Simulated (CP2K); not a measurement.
# HF/STO-3G run of C3H5Cl (allyl chloride)

Aim: the energy change on altering one bond length of C3H5Cl (allyl chloride) at HF/STO-3G, from 2 runs. 

The results are computed with CP2K 2026.2.

3 further runs of the same task are left out: 3 that didn't finish.

## 1. The structure to begin with

The species is C3H5Cl (9 atoms), meant as a singlet with charge 0. As SMILES, `C=CCCl`. Geometry: relaxed at PBE0-D4/def2-TZVP. This is one conformer, not always the lowest.

Bond lengths: C1–C2 1.325 Å, C2–C3 1.483 Å, C3–Cl4 1.795 Å, C1–H5 1.083 Å, C1–H6 1.085 Å, C2–H7 1.087 Å, C3–H8 1.089 Å, C3–H9 1.090 Å. Some angles: C1–C2–C3 123.4°, C2–C3–Cl4 111.0°, C1–C2–H7 120.5°, C3–C2–H7 116.1°, C2–C1–H5 121.5°, C2–C1–H6 121.4°, C2–C3–H8 111.7°, C2–C3–H9 111.8°, Cl4–C3–H8 107.1°, Cl4–C3–H9 105.6°.

## 2. A single-point energy at HF/STO-3G

The input, job.inp:

```
&GLOBAL
 PROJECT_NAME job
 RUN_TYPE ENERGY
 PRINT_LEVEL MEDIUM
&END GLOBAL

&FORCE_EVAL
 METHOD QS
 &DFT
  BASIS_SET_FILE_NAME ./sto_3g.basis
  POTENTIAL_FILE_NAME POTENTIAL
  &QS
   METHOD GAPW
   EPS_DEFAULT 1.0E-10
  &END QS
  # real-space grids
  &MGRID
   CUTOFF 280
   REL_CUTOFF 50
   NGRIDS 4
  &END MGRID
  &POISSON
   PERIODIC NONE
   POISSON_SOLVER MULTIPOLE
  &END POISSON
  &SCF
   SCF_GUESS ATOMIC
   EPS_SCF 1.0E-07
   MAX_SCF 100
   ADDED_MOS 3
   &DIAGONALIZATION
    ALGORITHM STANDARD
   &END DIAGONALIZATION
   &MIXING
    METHOD DIRECT_P_MIXING
    ALPHA 0.4
   &END MIXING
  &END SCF
  &XC
   &XC_FUNCTIONAL NONE
   &END XC_FUNCTIONAL
   # exact exchange
   &HF
    FRACTION 1
    &SCREENING
     EPS_SCHWARZ 1.0E-10
    &END SCREENING
    &MEMORY
     MAX_MEMORY 1050
    &END MEMORY
   &END HF
  &END XC
  # extra output
  &PRINT
   &MOMENTS
    PERIODIC F
    REFERENCE COM
    MAX_MOMENT 1
   &END MOMENTS
   &MO ON
    ENERGIES T
    OCCUPATION_NUMBERS T
    NDIGITS 6
    &EACH
     QS_SCF 0
    &END EACH
    ADD_LAST NUMERIC
   &END MO
   &LOWDIN ON
   &END LOWDIN
   &HIRSHFELD OFF
   &END HIRSHFELD
   &MO_MOLDEN ON
    NDIGITS 8
   &END MO_MOLDEN
  &END PRINT
 &END DFT
 &SUBSYS
  &CELL
   ABC 9.3 11.5 9.4
   PERIODIC NONE
  &END CELL
  &COORD
   C     -0.295350     1.315190    -0.447700
   C      0.370210     0.171280    -0.388240
   C      0.080190    -0.891510     0.604460
   Cl    -0.392790    -2.419870    -0.209260
   H     -0.044240     2.079040    -1.173800
   H     -1.115830     1.528620     0.230150
   H      1.180420    -0.031190    -1.083310
   H     -0.740340    -0.613990     1.264520
   H      0.957740    -1.137570     1.203200
  &END COORD
  &TOPOLOGY
   &CENTER_COORDINATES
   &END CENTER_COORDINATES
  &END TOPOLOGY
  &KIND C
   BASIS_SET STO-3G
   POTENTIAL ALL
   LEBEDEV_GRID 194
   RADIAL_GRID 100
  &END KIND
  &KIND Cl
   BASIS_SET STO-3G
   POTENTIAL ALL
   LEBEDEV_GRID 194
   RADIAL_GRID 100
  &END KIND
  &KIND H
   BASIS_SET STO-3G
   POTENTIAL ALL
   LEBEDEV_GRID 194
   RADIAL_GRID 100
  &END KIND
 &END SUBSYS
&END FORCE_EVAL
```

Started as:

```sh
$ OMP_NUM_THREADS=1 cp2k.psmp -i job.inp -o job.out
```

The log of the run:

```text
CP2K| version string:                                       CP2K version 2026.2
[...]
 GLOBAL| Method name                                                        CP2K
[...]
 GLOBAL| Run type                                                         ENERGY
[...]
 DFT| Spin restricted Kohn-Sham (RKS) calculation                            RKS
 DFT| Multiplicity                                                             1
[...]
 DFT| Charge                                                                   0
[...]
 QS| Method:                                                                GAPW
[...]
 QS| Density cutoff [a.u.]:                                                140.0
[...]
 QS| Relative density cutoff [a.u.]:                                        25.0
[...]
                             - Atoms:                                          9
[...]
                             - Spherical basis functions:                     29
[...]
 Number of electrons:                                                         40
[...]
     1 P_Mix/Diag. 0.40E+00    0.7     1.16433935      -569.2589162744 -5.69E+02
[...]
    16 DIIS/Diag.  0.95E-07    0.3     0.00000008      -569.6593768854 -7.96E-13
  *** SCF run converged in    16 steps ***
[...]
  Overlap energy of the core charge distribution:               0.00001051586785
  Self energy of the core charge distribution:               -293.23303604820990
  Core Hamiltonian energy:                                   -277.89460150256400
  Hartree energy:                                              89.36704424979143
  Exchange-correlation energy:                                  0.00000000000000
  Hartree-Fock Exchange energy:                               -44.92860665522179
[...]
                     Mulliken Population Analysis
 #  Atom  Element  Kind  Atomic population                           Net charge
       1     C        1          6.116541                             -0.116541
       2     C        1          6.048635                             -0.048635
       3     C        1          6.067288                             -0.067288
       4     Cl       2         17.180505                             -0.180505
       5     H        3          0.926872                              0.073128
       6     H        3          0.932548                              0.067452
       7     H        3          0.925957                              0.074043
       8     H        3          0.901742                              0.098258
       9     H        3          0.899911                              0.100089
 # Total charge                             40.000000                  0.000000
[...]
  Dipole moment [Debye]
    X=  0.6192009E+00 Y=  0.2207602E+01 Z=  0.9555942E+00  Total=      2.4839636
 ENERGY| Total FORCE_EVAL ( QS ) energy [hartree]           -569.659376885401912
[...]
```

Run time: 5.7 s. Hardware: 1 thread of Arm Neoverse V1, shared host; peak memory 0.51 GiB.

## 3. The distorted shape, same level

The input, gas.inp:

```
&FORCE_EVAL
  METHOD QUICKSTEP
  &DFT
    BASIS_SET_FILE_NAME ./sto_3g.basis
    POTENTIAL_FILE_NAME POTENTIAL
    CHARGE 0
    MULTIPLICITY 1
    &QS
      METHOD GAPW
      EPS_DEFAULT 1.0E-10
    &END QS
    &MGRID
      CUTOFF 280
      REL_CUTOFF 50
      NGRIDS 4
    &END MGRID
    &POISSON
      PERIODIC NONE
      POISSON_SOLVER MULTIPOLE
    &END POISSON
    &SCF
      SCF_GUESS ATOMIC
      EPS_SCF 1.0E-07
      MAX_SCF 100
      ADDED_MOS 5
      &DIAGONALIZATION
        ALGORITHM STANDARD
      &END DIAGONALIZATION
      &MIXING
        METHOD DIRECT_P_MIXING
        ALPHA 0.4
      &END MIXING
    &END SCF
    &XC
      &XC_FUNCTIONAL NONE
      &END XC_FUNCTIONAL
      &HF
        FRACTION 1
        &SCREENING
          EPS_SCHWARZ 1.0E-10
          SCREEN_ON_INITIAL_P F
        &END SCREENING
        &INTERACTION_POTENTIAL
          POTENTIAL_TYPE COULOMB
        &END INTERACTION_POTENTIAL
        &MEMORY
          MAX_MEMORY 1050
        &END MEMORY
      &END HF
    &END XC
    &PRINT
      &MOMENTS
        PERIODIC F
        REFERENCE COM
        MAX_MOMENT 1
      &END MOMENTS
      &MO ON
        ENERGIES T
        OCCUPATION_NUMBERS T
        NDIGITS 6
        &EACH
          QS_SCF 0
        &END EACH
        ADD_LAST NUMERIC
      &END MO
      &LOWDIN ON
      &END LOWDIN
      &HIRSHFELD OFF
      &END HIRSHFELD
    &END PRINT
  &END DFT
  &SUBSYS
    &CELL
      ABC [angstrom] 9.3 12.7 9.4
      PERIODIC NONE
    &END CELL
    &COORD
      C      0.083046     2.537917     0.203297
      C      0.748606     1.394007     0.262757
      C      0.458586     0.331217     1.255457
      Cl    -0.392790    -2.419870    -0.209260
      H      0.334156     3.301767    -0.522803
      H     -0.737434     2.751347     0.881147
      H      1.558816     1.191537    -0.432313
      H     -0.361944     0.608737     1.915517
      H      1.336136     0.085157     1.854197
    &END COORD
    &TOPOLOGY
      &CENTER_COORDINATES
      &END CENTER_COORDINATES
    &END TOPOLOGY
    &KIND C
      BASIS_SET STO-3G
      POTENTIAL ALL
      LEBEDEV_GRID 194
      RADIAL_GRID 100
    &END KIND
    &KIND Cl
      BASIS_SET STO-3G
      POTENTIAL ALL
      LEBEDEV_GRID 194
      RADIAL_GRID 100
    &END KIND
    &KIND H
      BASIS_SET STO-3G
      POTENTIAL ALL
      LEBEDEV_GRID 194
      RADIAL_GRID 100
    &END KIND
  &END SUBSYS
&END FORCE_EVAL

&GLOBAL
  PROJECT_NAME gas
  RUN_TYPE ENERGY
  PRINT_LEVEL MEDIUM
&END GLOBAL
```

Started as:

```sh
$ OMP_NUM_THREADS=1 cp2k.psmp -i gas.inp > gas.out 2>&1
```

The log of the run:

```text
CP2K| version string:                                       CP2K version 2026.2
[...]
 GLOBAL| Method name                                                        CP2K
[...]
 GLOBAL| Run type                                                         ENERGY
[...]
 DFT| Spin restricted Kohn-Sham (RKS) calculation                            RKS
 DFT| Multiplicity                                                             1
[...]
 DFT| Charge                                                                   0
[...]
 QS| Method:                                                                GAPW
[...]
 QS| Density cutoff [a.u.]:                                                140.0
[...]
 QS| Relative density cutoff [a.u.]:                                        25.0
[...]
                             - Atoms:                                          9
[...]
                             - Spherical basis functions:                     29
[...]
 Number of electrons:                                                         40
[...]
     1 P_Mix/Diag. 0.40E+00    0.7     1.16672198      -568.8505069691 -5.69E+02
[...]
    27 DIIS/Diag.  0.17E-06    0.2     0.00000007      -569.4374138432  4.55E-13
  *** SCF run converged in    27 steps ***
[...]
  Overlap energy of the core charge distribution:               0.00001050697312
  Self energy of the core charge distribution:               -293.23303604820990
  Core Hamiltonian energy:                                   -277.90220302083179
  Hartree energy:                                              89.28228830565861
  Exchange-correlation energy:                                  0.00000000000000
  Hartree-Fock Exchange energy:                               -44.81192298668035
[...]
                     Mulliken Population Analysis
 #  Atom  Element  Kind  Atomic population                           Net charge
       1     C        1          6.063174                             -0.063174
       2     C        1          6.059425                             -0.059425
       3     C        1          5.943880                              0.056120
       4     Cl       2         17.482189                             -0.482189
       5     H        3          0.894082                              0.105918
       6     H        3          0.904740                              0.095260
       7     H        3          0.900084                              0.099916
       8     H        3          0.882059                              0.117941
       9     H        3          0.870366                              0.129634
 # Total charge                             40.000000                 -0.000000
[...]
  Dipole moment [Debye]
    X=  0.1891721E+01 Y=  0.8215051E+01 Z=  0.2805111E+01  Total=      8.8844985
 ENERGY| Total FORCE_EVAL ( QS ) energy [hartree]           -569.437413843172067
[...]
```

Wall time 8.1 s (1 thread of Arm Neoverse V1, shared host); peak memory 0.54 GiB.

## 4. Summary of results

Level: HF/STO-3G.

| quantity | value |
| --- | --- |
| first shape: total energy | -569.65938 Eh |
| first shape: dipole moment | 2.48 D |
| first shape: HOMO energy | -9.08 eV |
| first shape: LUMO energy | 7.40 eV |
| first shape: HOMO–LUMO gap | 16.48 eV |
| distorted shape: total energy | -569.43741 Eh |
| distorted shape: dipole moment | 8.88 D |
| distorted shape: HOMO energy | -5.82 eV |
| distorted shape: LUMO energy | 0.15 eV |
| distorted shape: HOMO–LUMO gap | 5.97 eV |
| energy change with the C3–Cl4 bond stretched from 1.795 to 3.231 Å | 6.040 eV |

What this shows: One bond (distorted shape) is far stretched, which a spin-restricted single reference describes badly; a broken-symmetry solution may lie lower. With the C3–Cl4 bond stretched from 1.795 to 3.231 Å the energy rises by 6.04 eV (139 kcal/mol). The first shape isn't relaxed at this level, so the change isn't measured from a minimum. A restricted reference can't describe the breaking bond well at this length. The minimal basis adds a large error of its own.
